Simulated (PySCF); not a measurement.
Geometries of 2 isomers of C5H5N, from PBE0-D3(BJ)/def2-SVP geometry optimisation, gas phase (PySCF). One conformer each, no zero-point energy, no frequencies.

Problem. Which is lower in electronic energy at this level?
A.
```xyz
11
angstrom
C      3.633   -0.304    0.488
C      2.446   -0.274    0.223
C      1.108   -0.239   -0.079
C     -0.082   -0.219   -0.340
C     -1.496   -0.156   -0.688
N     -2.251    0.663    0.242
H      4.680   -0.331    0.725
H     -1.899   -1.184   -0.660
H     -1.557    0.159   -1.754
H     -3.230    0.680   -0.032
H     -1.917    1.624    0.214
```
B.
```xyz
11
angstrom
N     -2.377    0.645   -3.370
C     -1.835    0.236   -2.429
C     -1.177   -0.274   -1.281
C     -1.592   -0.259    0.161
C     -0.331    0.409   -0.262
C      0.253   -0.684   -1.086
H     -1.541   -1.203    0.721
H     -2.435    0.389    0.422
H     -0.058    1.462   -0.218
H      0.450   -1.662   -0.625
H      0.958   -0.393   -1.871
```

Solution. B. That is `C1[C@H]2C[C@@]12C#N`, 37.2 kcal/mol below the other.

```json
{"SMILES": "N#C[C@]12C[C@H]1C2", "atoms numbered as above": "[N:1]#[C:2][C@:3]12[CH2:4][C@H:5]1[CH2:6]2", "E (Eh)": "-247.73174", "relative (kcal/mol)": "0.0", "relative (kJ/mol)": "0.0", "dipole (D)": "3.94"}
{"SMILES": "C#CC#CCN", "atoms numbered as above": "[CH:1]#[C:2][C:3]#[C:4][CH2:5][NH2:6]", "E (Eh)": "-247.67242", "relative (kcal/mol)": "37.2", "relative (kJ/mol)": "155.7", "dipole (D)": "2.00"}
```

As drawn, the lower has a three-membered ring, a C≡N group and a quaternary carbon, which the higher lacks; the higher has a C≡C bond and an N–H bond, which the lower lacks.

Timing: of two timed runs behind this (PBE0-D3(BJ)/def2-SVP geometry optimisation; inputs of 11 atoms), the shorter took 15 s of wall time and the longer 24 s, on one thread (processor not recorded).
